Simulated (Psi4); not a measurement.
# U-revPBE/cc-pVTZ run of PH2 (SMILES [PH2])

What is the energy change on altering one bond length of PH2 at U-revPBE/cc-pVTZ? 

Program for the calculation: Psi4 1.11.

1 further run of the same task is left out (set aside as unsound or not needed).

## 1. The structure to begin with

PH2 has 3 atoms, charge 0, and is taken as a doublet. As SMILES, `[PH2]`. Geometry: relaxed at PBE0-D4/def2-TZVP.

Bond lengths: P1–H2 1.424 Å, P1–H3 1.424 Å. Angles: H2–P1–H3 91.5°.

## 2. The energy at U-revPBE/cc-pVTZ

File job.in:

```
memory 2200 mb

molecule system {
  0 2
  P      0.525730    -0.309370     0.258210
  H      0.114640     1.051490     0.176750
  H     -0.640370    -0.742120    -0.434970
  symmetry c1
}

set globals {
  basis cc-pVTZ
  reference uks
  puream true
  e_convergence 1e-09
  d_convergence 1e-08
  scf_type pk
  dft_radial_points 99
  dft_spherical_points 590
  maxiter 100
}

E, wfn = energy("revpbe", return_wfn=True)
oeprop(wfn, "MULLIKEN_CHARGES", "MAYER_INDICES", "WIBERG_LOWDIN_INDICES", title="REVPBE")
```

The run is started by

```bash
$ psi4 -i job.in -o job.out -n 1
```

job.out:

```text
[...]
  Running in c1 symmetry.
[...]
  Nuclear repulsion =   11.408385682516982
[...]
  Multiplicity = 2
[...]
  Nalpha       = 9
  Nbeta        = 8
[...]
    Number of basis functions: 62
[...]
   @UKS iter   1:  -342.40561916402243   -2.26880e-01   5.08967e-03 DIIS/ADIIS
[...]
   @UKS iter  10:  -342.45420827818157   -1.13687e-12   2.28258e-09 DIIS
[...]
   @S^2 Observed:                7.558444157E-01
[...]
    Orbital Energies [Eh]
    ---------------------
    Alpha Occupied:
       1A    -76.359782     2A     -6.327420     3A     -4.543751
       4A     -4.538170     5A     -4.534697     6A     -0.577633
       7A     -0.347897     8A     -0.275640     9A     -0.219886
    Alpha Virtual:
      10A     -0.004382    11A      0.012439    12A      0.154717
      13A      0.170045    14A      0.212232    15A      0.214565
      16A      0.219635    17A      0.242435    18A      0.251589
      19A      0.325630    20A      0.380342    21A      0.470936
      22A      0.541614    23A      0.730702    24A      0.769628
      25A      0.796430    26A      0.845429    27A      1.001960
[...]
  @UKS Final Energy:  -342.45420827818157
   => Energetics <=
    Nuclear Repulsion Energy =             11.4083856825169825
    One-Electron Energy =                -495.5577940362304048
    Two-Electron Energy =                 165.5493128316972786
    DFT Exchange-Correlation Energy =     -23.8541127561654491
    Empirical Dispersion Energy =           0.0000000000000000
    VV10 Nonlocal Energy =                  0.0000000000000000
    Total Energy =                       -342.4542082781815679
[...]
 Multipole Moments:
 ------------------------------------------------------------------------------------
     Multipole            Electronic (a.u.)      Nuclear  (a.u.)        Total (a.u.)
 ------------------------------------------------------------------------------------
 L = 1.  Multiply by 2.5417464519 to convert [e a0] to [Debye]
 Dipole X            :          1.3816074           -1.5940472           -0.2124397
 Dipole Y            :         -0.7338852            0.8467280            0.1128428
 Dipole Z            :          0.0000000           -0.0000000            0.0000000
 Magnitude           :                                                    0.2405497
[...]
  Mulliken Charges: (a.u.)
   Center  Symbol    Alpha    Beta     Spin     Total
       1     P     8.05823  6.98945  1.06878 -0.04768
       2     H     0.47089  0.50527 -0.03439  0.02384
       3     H     0.47089  0.50527 -0.03439  0.02384
   Total alpha =  9.00000, Total beta =  8.00000, Total charge = -0.00000
  Mayer Bond Indices:
  Total Bond Index:
  Irrep: 1 Size: 3 x 3
[...]
```

Wall time 5.4 s (1 thread of AMD EPYC 9R45 (Zen 5), shared host); peak memory 0.73 GiB.

## 3. The distorted shape

File input.json:

```json
{
  "schema_name": "qcschema_input",
  "schema_version": 1,
  "molecule": {
    "schema_name": "qcschema_molecule",
    "schema_version": 2,
    "symbols": ["P", "H", "H"],
    "geometry": [1.92568005, -3.67053221, 0.67266691, 0.2166382, 1.98702812, 0.33400909, -0.27792958, -4.4883112, -0.63725344],
    "molecular_charge": 0,
    "molecular_multiplicity": 2,
    "fix_symmetry": "c1",
    "fix_com": true,
    "fix_orientation": true
  },
  "driver": "energy",
  "model": {
    "method": "revpbe",
    "basis": "cc-pVTZ"
  },
  "keywords": {
    "reference": "uks",
    "puream": true,
    "e_convergence": 1e-09,
    "d_convergence": 1e-08,
    "scf_type": "pk",
    "dft_radial_points": 99,
    "dft_spherical_points": 590,
    "maxiter": 100,
    "scf_properties": ["MULLIKEN_CHARGES", "LOWDIN_CHARGES", "MAYER_INDICES"]
  }
}
```

The run is started by

```bash
$ psi4 --qcschema input.json -n 1 --memory 2200MB
```

stdout:

```text
[...]
  Running in c1 symmetry.
[...]
  Nuclear repulsion =    8.260673033307752
[...]
  Multiplicity = 2
[...]
  Nalpha       = 9
  Nbeta        = 8
[...]
    Number of basis functions: 62
[...]
   @UKS iter   1:  -342.17137035389618   -1.86316e-01   6.64490e-03 DIIS/ADIIS
[...]
   @UKS iter  19:  -342.33423487869055   -1.45974e-10   8.57276e-09 DIIS
[...]
   @S^2 Observed:                1.647063289E+00
[...]
    Orbital Energies [Eh]
    ---------------------
    Alpha Occupied:
       1A    -76.380478     2A     -6.344822     3A     -4.559776
       4A     -4.559651     5A     -4.552373     6A     -0.565385
       7A     -0.312443     8A     -0.228641     9A     -0.226375
    Alpha Virtual:
      10A     -0.089650    11A      0.002997    12A      0.142421
      13A      0.210760    14A      0.210810    15A      0.214736
      16A      0.215829    17A      0.237815    18A      0.238806
      19A      0.265723    20A      0.354687    21A      0.363023
      22A      0.505762    23A      0.697550    24A      0.699098
      25A      0.726408    26A      0.759396    27A      0.812869
[...]
  @UKS Final Energy:  -342.33423487869055
   => Energetics <=
    Nuclear Repulsion Energy =              8.2606730333077518
    One-Electron Energy =                -489.0704142244258037
    Two-Electron Energy =                 162.2530090050056231
    DFT Exchange-Correlation Energy =     -23.7775026925781461
    Empirical Dispersion Energy =           0.0000000000000000
    VV10 Nonlocal Energy =                  0.0000000000000000
    Total Energy =                       -342.3342348786905518
[...]
 Multipole Moments:
 ------------------------------------------------------------------------------------
     Multipole            Electronic (a.u.)      Nuclear  (a.u.)        Total (a.u.)
 ------------------------------------------------------------------------------------
 L = 1.  Multiply by 2.5417464519 to convert [e a0] to [Debye]
 Dipole X            :        -28.9646956           28.8239094           -0.1407863
 Dipole Y            :         57.4555219          -57.5592662           -0.1037443
 Dipole Z            :         -9.8759920            9.7867593           -0.0892327
 Magnitude           :                                                    0.1963317
[...]
  Mulliken Charges: (a.u.)
   Center  Symbol    Alpha    Beta     Spin     Total
       1     P     8.51151  6.50913  2.00238 -0.02064
       2     H     0.02952  0.97557 -0.94605 -0.00508
       3     H     0.45897  0.51530 -0.05633  0.02573
   Total alpha =  9.00000, Total beta =  8.00000, Total charge =  0.00000
  Lowdin Charges: (a.u.)
   Center  Symbol    Alpha    Beta     Spin     Total
       1     P     8.35480  6.47286  1.88194  0.17234
       2     H     0.03912  0.96544 -0.92632 -0.00456
       3     H     0.60608  0.56170  0.04438 -0.16778
[...]
```

The result, in JSON:

```text
{
 "driver": "energy",
 "model": {
  "method": "revpbe",
  "basis": "cc-pVTZ"
 },
 "success": true,
 "return_result": -342.33423487869055,
 "properties": {
  "calcinfo_nbasis": 62,
  "calcinfo_nmo": 62,
  "calcinfo_nalpha": 9,
  "calcinfo_nbeta": 8,
  "calcinfo_natom": 3,
  "nuclear_repulsion_energy": 8.260673033307752,
  "return_energy": -342.33423487869055,
  "scf_one_electron_energy": -489.0704142244258,
  "scf_two_electron_energy": 162.25300900500562,
  "scf_xc_energy": -23.777502692578146,
  "scf_dipole_moment": [-0.1407862567419933, -0.10374431425771036, -0.08923274484630817],
  "scf_total_energy": -342.33423487869055,
  "scf_iterations": 19
 }
}
```

Wall time 7.8 s (1 thread of AMD EPYC 9R45 (Zen 5), shared host); peak memory 0.69 GiB.

## 4. Summary of results

At U-revPBE/cc-pVTZ:

| quantity | value |
| --- | --- |
| first shape: total energy | -342.45421 Eh |
| first shape: dipole moment | 0.61 D |
| first shape: HOMO energy (highest over α and β) | -5.98 eV |
| first shape: LUMO energy (lowest over α and β) | -4.00 eV |
| first shape: ⟨S²⟩ | 0.756 |
| distorted shape: total energy | -342.33423 Eh |
| distorted shape: dipole moment | 0.50 D |
| distorted shape: HOMO energy (highest over α and β) | -6.16 eV |
| distorted shape: LUMO energy (lowest over α and β) | -3.84 eV |
| distorted shape: ⟨S²⟩ | 1.647 |
| energy change with the P1–H2 bond stretched from 1.424 to 3.133 Å | 3.265 eV |

With the P1–H2 bond stretched from 1.424 to 3.133 Å the energy rises by 3.26 eV (315 kJ/mol). The first shape isn't relaxed at this level, so the change isn't measured from a minimum. ⟨S²⟩ (distorted shape) is 1.65 where a pure doublet has 0.75: the reference is spin-contaminated.
